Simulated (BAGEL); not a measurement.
**C2F3N (trifluoromethylisocyanide): HF/3-21G (density fitting with cc-pvqz-jkfit)**

Aim: the vertical ionisation energy of C2F3N (trifluoromethylisocyanide) at HF/3-21G (density fitting with cc-pvqz-jkfit), from 2 runs. 

The results are computed with BAGEL 1.2.2.

2 further runs of the same task are left out: 2 set aside as unsound or not needed. Runs told in other sessions of the task aren't counted.

## Step 1: The structure to begin with

C2F3N: 6 atoms, total charge 0, spin state singlet. As SMILES, `[C-]#[N+]C(F)(F)F`. The coordinates come from a PBE0-D4/def2-TZVP relaxation.

Bond lengths: C1–N2 1.169 Å, N2–C3 1.402 Å, C3–F4 1.323 Å, C3–F5 1.323 Å, C3–F6 1.323 Å. Angles: C1–N2–C3 180.0°, N2–C3–F4 110.1°, N2–C3–F5 110.1°, N2–C3–F6 110.1°, F4–C3–F5 108.8°, F4–C3–F6 108.8°, F5–C3–F6 108.8°.

## Step 2: The energy at HF/3-21G (density fitting with cc-pvqz-jkfit)

The input, calc.json:

```json
{ "bagel" : [

{
  "title" : "molecule",
  "basis" : "3-21g",
  "df_basis" : "cc-pvqz-jkfit",
  "angstrom" : true,
  "geometry" : [
    { "atom" : "C", "xyz" : [       0.847870,      -1.738560,       0.906050 ] },
    { "atom" : "N", "xyz" : [       0.383970,      -0.786810,       0.410270 ] },
    { "atom" : "C", "xyz" : [      -0.172600,       0.353950,      -0.184440 ] },
    { "atom" : "F", "xyz" : [      -1.291150,       0.037040,      -0.816420 ] },
    { "atom" : "F", "xyz" : [       0.677790,       0.873500,      -1.054990 ] },
    { "atom" : "F", "xyz" : [      -0.445880,       1.260880,       0.739530 ] }
  ]
},

{ "title" : "hf" },

{ "title" : "print", "file" : "orbitals.molden", "orbitals" : true }

]}
```

On the command line:

```
$ BAGEL_NUM_THREADS=1 BAGEL calc.json > calc.out
```

Log:

```text
* using 1 threads per process

  ===============================================================
  ===============================================================

  *** Geometry ***

  { "atom" : "C", "xyz" : [      1.602242,     -3.285402,      1.712186 ] },
  { "atom" : "N", "xyz" : [      0.725598,     -1.486855,      0.775298 ] },
  { "atom" : "C", "xyz" : [     -0.326167,      0.668869,     -0.348541 ] },
  { "atom" : "F", "xyz" : [     -2.439920,      0.069995,     -1.542810 ] },
  { "atom" : "F", "xyz" : [      1.280837,      1.650676,     -1.993642 ] },
  { "atom" : "F", "xyz" : [     -0.842591,      2.382718,      1.397509 ] },

  Number of auxiliary basis functions:      636

  Since a DF basis is specified, we compute 2- and 3-index integrals:
    o Being stored without compression. Storage requirement is 0.015 GB

  Number of basis functions:       54
  Number of electrons      :       46

    * METHOD: MOLECULE                             0.30

  *** RHF ***

  === Nuclear Repulsion ===
   237.7871806126

      * DIIS with orbital gradients will be used.

  === RHF iteration (3-21g) ===
      0       -425.92764716          0.03096729           0.06
      1       -426.08779715          0.01706608           0.06
      2       -426.13948283          0.00157026           0.06
      3       -426.14050693          0.00073655           0.06
      4       -426.14064266          0.00019028           0.06
      5       -426.14065535          0.00004795           0.06
      6       -426.14065630          0.00001336           0.06
      7       -426.14065637          0.00000248           0.06
      8       -426.14065637          0.00000107           0.06
      9       -426.14065638          0.00000027           0.06
     10       -426.14065638          0.00000011           0.06
     11       -426.14065638          0.00000003           0.06
     12       -426.14065638          0.00000001           0.06
    * SCF iteration converged.

    * Permanent dipole moment:
           (    0.012579,    -0.025828,     0.013414) a.u.

    * METHOD: HF                                   0.89

    * METHOD: PRINT                                0.01

  ===============================================================
```

Run time: 1.3 s. Hardware: 1 thread of Arm Neoverse V2, shared host; peak memory 0.096 GiB.

## Step 3: The doublet cation

The input, input.json:

```json
{ "bagel" : [

{
  "title" : "molecule",
  "basis" : "3-21g",
  "df_basis" : "cc-pvqz-jkfit",
  "angstrom" : "true",
  "geometry" : [
    { "atom" : "C", "xyz" : [       0.847870,      -1.738560,       0.906050 ] },
    { "atom" : "N", "xyz" : [       0.383970,      -0.786810,       0.410270 ] },
    { "atom" : "C", "xyz" : [      -0.172600,       0.353950,      -0.184440 ] },
    { "atom" : "F", "xyz" : [      -1.291150,       0.037040,      -0.816420 ] },
    { "atom" : "F", "xyz" : [       0.677790,       0.873500,      -1.054990 ] },
    { "atom" : "F", "xyz" : [      -0.445880,       1.260880,       0.739530 ] }
  ]
},

{ "title" : "uhf", "charge" : 1, "nopen" : 1 },

{ "title" : "print", "file" : "orbitals.molden", "orbitals" : "true" }

]}
```

On the command line:

```
$ BAGEL_NUM_THREADS=1 BAGEL input.json > input.out
```

Log:

```text
* using 1 threads per process

  ===============================================================
  ===============================================================

  *** Geometry ***

  { "atom" : "C", "xyz" : [      1.602242,     -3.285402,      1.712186 ] },
  { "atom" : "N", "xyz" : [      0.725598,     -1.486855,      0.775298 ] },
  { "atom" : "C", "xyz" : [     -0.326167,      0.668869,     -0.348541 ] },
  { "atom" : "F", "xyz" : [     -2.439920,      0.069995,     -1.542810 ] },
  { "atom" : "F", "xyz" : [      1.280837,      1.650676,     -1.993642 ] },
  { "atom" : "F", "xyz" : [     -0.842591,      2.382718,      1.397509 ] },

  Number of auxiliary basis functions:      636

  Since a DF basis is specified, we compute 2- and 3-index integrals:
    o Being stored without compression. Storage requirement is 0.015 GB

  Number of basis functions:       54
  Number of electrons      :       46

    * METHOD: MOLECULE                             0.29

  *** Open-shell HF ***

  === Nuclear Repulsion ===
   237.7871806126

      * DIIS with orbital gradients will be used.

  === UHF iteration (3-21g) ===
      0       -425.38947105          0.06595733           0.12
      1       -425.61516602          0.03858935           0.11
      2       -425.67080009          0.02246541           0.11
      3       -425.69542298          0.00301285           0.12
      4       -425.69915389          0.00176622           0.12
      5       -425.70182576          0.00086090           0.12
      6       -425.70401668          0.00051004           0.12
      7       -425.70720751          0.00047414           0.12
      8       -425.71071727          0.00055156           0.11
      9       -425.71109717          0.00022648           0.12
     10       -425.71113705          0.00003380           0.12
     11       -425.71113699          0.00003968           0.12
     12       -425.71113804          0.00000306           0.12
     13       -425.71113814          0.00000291           0.12
     14       -425.71113827          0.00000073           0.11
     15       -425.71113827          0.00000023           0.11
     16       -425.71113828          0.00000013           0.12
     17       -425.71113828          0.00000005           0.11
     18       -425.71113828          0.00000001           0.11
    * SCF iteration converged.

    * S^2 (UHF) is 1.1583

    * Permanent dipole moment:
           (   -1.355818,     2.779848,    -1.448858) a.u.

    * METHOD: UHF                                  2.32

    * METHOD: PRINT                                0.01

  ===============================================================
```

Wall time 2.8 s (1 thread of Arm Neoverse V2, shared host); peak memory 0.096 GiB.

## Step 4: What came out

Level: HF/3-21G (density fitting with cc-pvqz-jkfit).

```
                                          quantity          value
                       singlet C2F3N: total energy  -426.14066 Eh
                      singlet C2F3N: dipole moment         0.08 D
                        singlet C2F3N: HOMO energy      -14.18 eV
                        singlet C2F3N: LUMO energy        3.93 eV
                      singlet C2F3N: HOMO–LUMO gap       18.10 eV
                      doublet cation: total energy  -425.71114 Eh
                              doublet cation: ⟨S²⟩          1.158
vertical ionisation energy (to the doublet cation)      11.688 eV
```

In words: Removing an electron at fixed nuclei costs 11.69 eV (270 kcal/mol). The negative HOMO energy of the first species, 14.18 eV, lies 2.49 eV above that difference. ⟨S²⟩ (doublet cation) is 1.16 where a pure doublet has 0.75: the reference is spin-contaminated.
